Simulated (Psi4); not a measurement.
# C2H3S (SMILES C=[C]S): U-r2SCAN/def2-SVPD

Aim: the vertical ionisation energy of C2H3S at U-r2SCAN/def2-SVPD, from 2 runs. The job is set up through a Python script.

The results are computed with Psi4 1.11.

2 further runs of the same task are left out: 2 set aside as unsound or not needed.

### 1 The system as given

The species is C2H3S (6 atoms), meant as a doublet with charge 0. As SMILES, `C=[C]S`. The coordinates come from a GFN2-xTB relaxation.

Bond lengths: C1–C2 1.301 Å, C2–S3 1.692 Å, C1–H4 1.080 Å, C1–H5 1.088 Å, S3–H6 1.342 Å. Angles: C1–C2–S3 137.6°, C2–C1–H4 120.5°, C2–C1–H5 124.4°, C2–S3–H6 95.6°, H4–C1–H5 115.0°.

### 2 Energy and forces at U-r2SCAN/def2-SVPD

Input file calc.py:

```python
import psi4

psi4.set_memory('1600 MB')
psi4.set_num_threads(1)
psi4.core.set_output_file('output.dat', False)

molecule = psi4.geometry("""
0 2
C     -0.67648416     0.26240737    -1.84452388
C     -0.50106088    -0.30760962     0.54097190
S      1.76938837    -1.25695133     2.58225406
H     -2.50122260     0.54945677    -2.71018852
H      0.93297668     0.57298386    -3.08539364
H      0.97640259     0.17969406     4.51689897
units au
symmetry c1
no_reorient
no_com
""")

psi4.set_options({
    'basis': 'def2-SVPD',
    'reference': 'uks',
    'puream': True,
    'e_convergence': 1e-09,
    'd_convergence': 1e-08,
    'scf_type': 'pk',
    'dft_radial_points': 99,
    'dft_spherical_points': 590,
    'maxiter': 200,
})

e_tot, wfn = psi4.gradient("r2scan", return_wfn=True)
psi4.oeprop(wfn, "WIBERG_LOWDIN_INDICES", "MAYER_INDICES", "LOWDIN_CHARGES")
print('gradient / Eh bohr^-1')
print(e_tot.np.round(6))
print(f'energy = {wfn.energy():.10f} Eh')
```

Command:

```sh
python calc.py
```

output.dat:

```text
[...]
  Running in c1 symmetry.
[...]
  Nuclear repulsion =   85.843448223699028
[...]
  Multiplicity = 2
[...]
  Nalpha       = 16
  Nbeta        = 15
[...]
    Number of basis functions: 91
[...]
   @UKS iter   1:  -475.52633399222310    4.68646e-02   8.04048e-03 ADIIS/DIIS
[...]
   @UKS iter  18:  -475.85707336882530   -1.36424e-12   2.04872e-09 DIIS
[...]
   @S^2 Observed:                7.612216939E-01
[...]
    Orbital Energies [Eh]
    ---------------------
    Alpha Occupied:
       1A    -88.566381     2A    -10.096019     3A    -10.058001
       4A     -7.895284     5A     -5.846192     6A     -5.843137
       7A     -5.837363     8A     -0.790426     9A     -0.696089
      10A     -0.518227    11A     -0.443997    12A     -0.407207
      13A     -0.383492    14A     -0.308756    15A     -0.250225
      16A     -0.191255
    Alpha Virtual:
      17A     -0.035695    18A     -0.005018    19A      0.022512
      20A      0.061212    21A      0.078166    22A      0.087421
      23A      0.092977    24A      0.112774    25A      0.129755
[...]
  @UKS Final Energy:  -475.85707336882530
   => Energetics <=
    Nuclear Repulsion Energy =             85.8434482236990277
    One-Electron Energy =                -823.4505004018110412
    Two-Electron Energy =                 299.2369133770735061
    DFT Exchange-Correlation Energy =     -37.4869345677868324
    Empirical Dispersion Energy =           0.0000000000000000
    VV10 Nonlocal Energy =                  0.0000000000000000
    Total Energy =                       -475.8570733688252972
[...]
 Multipole Moments:
 ------------------------------------------------------------------------------------
     Multipole            Electronic (a.u.)      Nuclear  (a.u.)        Total (a.u.)
 ------------------------------------------------------------------------------------
 L = 1.  Multiply by 2.5417464519 to convert [e a0] to [Debye]
 Dipole X            :        -20.6204714           20.6531003            0.0326290
 Dipole Y            :         19.3075230          -19.0803001            0.2272229
 Dipole Z            :        -32.1687205           32.2160699            0.0473494
 Magnitude           :                                                    0.2343862
[...]
  -Total Gradient:
     Atom            X                  Y                   Z
    ------   -----------------  -----------------  -----------------
       1        0.001125360365    -0.006115846410     0.018130187474
       2        0.002768153513     0.004452130640    -0.017120773336
       3       -0.006685511143     0.005298366762    -0.001573438790
       4        0.010832896845    -0.000344503117     0.004790392596
       5       -0.008185985977    -0.000161652371     0.002835518212
       6       -0.000276222056    -0.002955412469    -0.007043878158
[...]
```

On the terminal:

```text
gradient / Eh bohr^-1
[[ 0.001125 -0.006116  0.01813 ]
 [ 0.002768  0.004452 -0.017121]
 [-0.006686  0.005298 -0.001573]
 [ 0.010833 -0.000345  0.00479 ]
 [-0.008186 -0.000162  0.002836]
 [-0.000276 -0.002955 -0.007044]]
energy = -475.8570733688 Eh
```

Run time: 82 s. Hardware: 1 thread of Intel Xeon Platinum 8488C (Sapphire Rapids), shared host; peak memory 0.86 GiB.

### 3 The singlet cation

Input file job.py:

```python
import psi4

psi4.set_memory('1600 MB')
psi4.set_num_threads(1)
psi4.set_output_file('output.dat', False)

m = psi4.geometry("""
1 1
C
C 1 1.301204
S 2 1.691963 1 137.63409
H 1 1.079501 2 120.53846 3 170.51797
H 1 1.087917 4 115.01666 2 -177.26205
H 3 1.342445 2 95.55273 1 140.13098
symmetry c1
""")

options = {'basis': 'def2-SVPD', 'puream': True, 'e_convergence': 1e-09, 'd_convergence': 1e-08, 'scf_type': 'pk', 'dft_radial_points': 99, 'dft_spherical_points': 590}
psi4.set_options(options)

energy_value, wavefunction = psi4.gradient("r2scan", molecule=m, return_wfn=True)
print('gradient / Eh bohr^-1')
print(energy_value.np.round(6))
print(f'energy = {wavefunction.energy():.10f} Eh')
for k, v in sorted(psi4.core.scalar_variables().items()):
    print(f'{k:45s} {v:18.10f}')
```

Command:

```sh
python job.py
```

output.dat:

```text
[...]
  Running in c1 symmetry.
[...]
  Nuclear repulsion =   85.843440213277873
[...]
  Multiplicity = 1
[...]
  Nalpha       = 15
  Nbeta        = 15
[...]
    Number of basis functions: 91
[...]
   @RKS iter   1:  -475.31252416926810    2.60675e-01   6.86713e-03 ADIIS/DIIS
[...]
   @RKS iter  12:  -475.54778207481263   -9.89075e-12   6.53163e-09 DIIS
[...]
    Orbital Energies [Eh]
    ---------------------
    Doubly Occupied:
       1A    -88.852343     2A    -10.397929     3A    -10.325594
       4A     -8.178582     5A     -6.129922     6A     -6.125569
       7A     -6.120957     8A     -1.052925     9A     -0.958019
      10A     -0.766007    11A     -0.695064    12A     -0.655393
      13A     -0.633136    14A     -0.561461    15A     -0.497387
[...]
  @RKS Final Energy:  -475.54778207481263
   => Energetics <=
    Nuclear Repulsion Energy =             85.8434402132778729
    One-Electron Energy =                -815.1125649088897944
    Two-Electron Energy =                 290.8515129946628690
    DFT Exchange-Correlation Energy =     -37.1301703738635425
    Empirical Dispersion Energy =           0.0000000000000000
    VV10 Nonlocal Energy =                  0.0000000000000000
    Total Energy =                       -475.5477820748126305
[...]
 Multipole Moments:
 ------------------------------------------------------------------------------------
     Multipole            Electronic (a.u.)      Nuclear  (a.u.)        Total (a.u.)
 ------------------------------------------------------------------------------------
 L = 1.  Multiply by 2.5417464519 to convert [e a0] to [Debye]
 Dipole X            :         -0.4972967            0.7978560            0.3005593
 Dipole Y            :         -1.0608590            1.3421596            0.2813006
 Dipole Z            :          2.2428838           -2.6751939           -0.4323101
 Magnitude           :                                                    0.5969573
[...]
  -Total Gradient:
     Atom            X                  Y                   Z
    ------   -----------------  -----------------  -----------------
       1        0.006342840983    -0.034922373487    -0.009441831501
       2       -0.014403311565     0.077643480382    -0.007643086594
       3        0.026436534719    -0.042170905810     0.012645468969
       4        0.014237620681    -0.010550844919     0.010620881627
       5       -0.015485890303     0.008725420466    -0.000623892682
       6       -0.017043266186     0.001512664993    -0.005769080304
[...]
```

Standard output:

```text
gradient / Eh bohr^-1
[[ 0.006343 -0.034922 -0.009442]
 [-0.014403  0.077643 -0.007643]
 [ 0.026437 -0.042171  0.012645]
 [ 0.014238 -0.010551  0.010621]
 [-0.015486  0.008725 -0.000624]
 [-0.017043  0.001513 -0.005769]]
energy = -475.5477820748 Eh
CURRENT ENERGY                                   -475.5477820748
CURRENT REFERENCE ENERGY                         -475.5477820748
DD SOLVATION ENERGY                                 0.0000000000
DFT FUNCTIONAL TOTAL ENERGY                      -475.5477820748
DFT TOTAL ENERGY                                 -475.5477820748
DFT VV10 ENERGY                                     0.0000000000
DFT XC ENERGY                                     -37.1301703739
GRID ELECTRONS ALPHA                               14.9999999217
GRID ELECTRONS BETA                                14.9999999217
GRID ELECTRONS TOTAL                               29.9999998434
NUCLEAR REPULSION ENERGY                           85.8434402133
ONE-ELECTRON ENERGY                              -815.1125649089
PCM POLARIZATION ENERGY                             0.0000000000
PE ENERGY                                           0.0000000000
SCF ITERATION ENERGY                             -475.5477820748
SCF ITERATIONS                                     12.0000000000
SCF TOTAL ENERGY                                 -475.5477820748
TWO-ELECTRON ENERGY                               290.8515129947
XC GRID RADIAL POINTS                              99.0000000000
XC GRID SPHERICAL POINTS                          590.0000000000
XC GRID TOTAL POINTS                           338221.0000000000
```

Run time: 41 s. Hardware: 1 thread of Intel Xeon Platinum 8488C (Sapphire Rapids), shared host; peak memory 0.86 GiB.

### 4 Results

At U-r2SCAN/def2-SVPD:

| quantity | value |
| --- | --- |
| doublet C2H3S: total energy | -475.85707 Eh |
| doublet C2H3S: dipole moment | 0.60 D |
| doublet C2H3S: HOMO energy (highest over α and β) | -5.20 eV |
| doublet C2H3S: LUMO energy (lowest over α and β) | -2.68 eV |
| doublet C2H3S: ⟨S²⟩ | 0.761 |
| doublet C2H3S: largest force on an atom | 0.986 eV/Å |
| singlet cation: total energy | -475.54778 Eh |
| singlet cation: HOMO energy | -13.53 eV |
| singlet cation: LUMO energy | -11.41 eV |
| singlet cation: HOMO–LUMO gap | 2.12 eV |
| singlet cation: largest force on an atom | 4.080 eV/Å |
| vertical ionisation energy (to the singlet cation) | 8.416 eV |

What this shows: Removing an electron at fixed nuclei costs 8.42 eV (812 kJ/mol). The largest force (doublet C2H3S) is 0.99 eV/Å: the shape isn't a stationary point for this species at this level. Only the singlet of the ionised species was computed; a triplet could lie lower.
